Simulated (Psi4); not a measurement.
# MgO (magnesium oxide): U-revM06-L/6-311++G(2d,2p) (density fitting)

We compute a geometry optimisation of MgO (magnesium oxide). Input form: a Python script.

The results are computed with Psi4 1.11.

1 further run of the same task is left out (set aside as unsound or not needed).

### Step 1. The structure to begin with

MgO has 2 atoms, charge 0, and is taken as a singlet. SMILES: `[O]=[Mg]`. The shape comes from GFN2-xTB, which is rough for such elements, and wasn't checked as a minimum. The run starts from this shape.

Bond lengths: O1–Mg2 1.642 Å.

### Step 2. A structure relaxation at U-revM06-L/6-311++G(2d,2p) (density fitting)

The input, run.py:

```python
import psi4

psi4.set_memory(1600000000)
psi4.set_num_threads(1)
psi4.core.set_output_file('psi4.out', False)

molecule = psi4.geometry("""
0 1
O      0.000000     0.000000     0.000000
Mg     0.000000     0.000000     1.641970
units angstrom
symmetry c1
no_reorient
no_com
""")

options = {'basis': '6-311++G(2d,2p)', 'reference': 'uks', 'scf_type': 'df', 'geom_maxiter': 50, 'g_convergence': 'turbomole'}
psi4.set_options(options)

e_tot, wfn = psi4.optimize("REVM06-L", return_wfn=True)
print(f'REVM06-L energy: {e_tot:.10f} Eh')
molecule.save_xyz_file('final.xyz', False)
```

Started as:

```
python run.py
```

psi4.out:

```text
[...]
  Running in c1 symmetry.
[...]
  Nuclear repulsion =   30.939062360652148
[...]
  Multiplicity = 1
[...]
  Nalpha       = 10
  Nbeta        = 10
[...]
    Number of basis functions: 62
[...]
   @DF-UKS iter   1:  -274.55219041177605    3.79383e-02   1.97518e-02 ADIIS/DIIS
[...]
   @DF-UKS iter   7:  -275.19439667647885    1.02887e-11   2.59375e-09 DIIS
[...]
   @S^2 Observed:                1.776356839E-14
[...]
    Orbital Energies [Eh]
    ---------------------
    Alpha Occupied:
       1A    -46.721879     2A    -18.957104     3A     -3.142386
       4A     -1.819112     5A     -1.819112     6A     -1.816637
       7A     -0.789944     8A     -0.216942     9A     -0.178837
      10A     -0.178837
    Alpha Virtual:
      11A     -0.141861    12A     -0.002591    13A     -0.002591
      14A      0.028758    15A      0.047695    16A      0.050753
      17A      0.050753    18A      0.080518    19A      0.186611
      20A      0.189343    21A      0.189344    22A      0.209624
      23A      0.209624    24A      0.224919    25A      0.254591
[...]
  @DF-UKS Final Energy:  -275.19439667647885
   => Energetics <=
    Nuclear Repulsion Energy =             29.2793704297687256
    One-Electron Energy =                -442.4305538030438356
    Two-Electron Energy =                 162.9827610680001442
    DFT Exchange-Correlation Energy =     -25.0259743712038585
    Empirical Dispersion Energy =           0.0000000000000000
    VV10 Nonlocal Energy =                  0.0000000000000000
    Total Energy =                       -275.1943966764788456
[...]
 Multipole Moments:
 ------------------------------------------------------------------------------------
     Multipole            Electronic (a.u.)      Nuclear  (a.u.)        Total (a.u.)
 ------------------------------------------------------------------------------------
 L = 1.  Multiply by 2.5417464519 to convert [e a0] to [Debye]
 Dipole X            :          0.0000000            0.0000000            0.0000000
 Dipole Y            :          0.0000000            0.0000000            0.0000000
 Dipole Z            :        -34.7129873           37.5862541            2.8732669
 Magnitude           :                                                    2.8732669
[...]
  -Total Gradient:
     Atom            X                  Y                   Z
    ------   -----------------  -----------------  -----------------
       1       -0.000000000000     0.000000000000     0.000425401038
       2        0.000000000000    -0.000000000000     0.000366396014
[...]
    Final optimized geometry and variables:
    Molecular point group: c1
    Full point group: C_inf_v
    Geometry (in Angstrom), charge = 0, multiplicity = 1:
    O            0.000000000000     0.000000000000    -0.046537277266
    MG           0.000000000000     0.000000000000     1.688507277266
[...]
```

The script printed:

```text
Some dependencies such as QCElemental have not yet finished migration to pydantic v2. If issues are encountered please downgrade pydantic or upgrade QCElemental as appropriate
	Denominators (dg)(dq) or (dq)(dq) are very small.
	Skipping Hessian update for step 5.
Optimizer: Optimization complete!
REVM06-L energy: -275.1943966765 Eh
```

Run time: 56 s. Hardware: 1 thread of AMD EPYC, shared host; peak memory 0.4 GiB.

Steps, from the record of the run:

```csv
step,energy from the first frame kept (eV),largest force (eV/Å)
0,0.0000,2.9756
1,-0.1182,0.6707
2,-0.1260,0.1566
3,-0.1264,0.0505
4,-0.1265,0.0271
5,-0.1265,0.0219
```

After the run. Bond lengths: O1–Mg2 1.735 Å.

### Step 3. Outcome

At U-revM06-L/6-311++G(2d,2p) (density fitting):

| quantity | value |
| --- | --- |
| total energy at the end | -275.19440 Eh |
| dipole moment | 7.30 D |
| HOMO energy | -4.87 eV |
| LUMO energy | -3.86 eV |
| HOMO–LUMO gap | 1.01 eV |
| bond length | 1.735 Å |

**Reading.** At the final geometry: Bond lengths: O1–Mg2 1.735 Å. The optimisation took 6 steps and changed the energy by -0.126 eV.
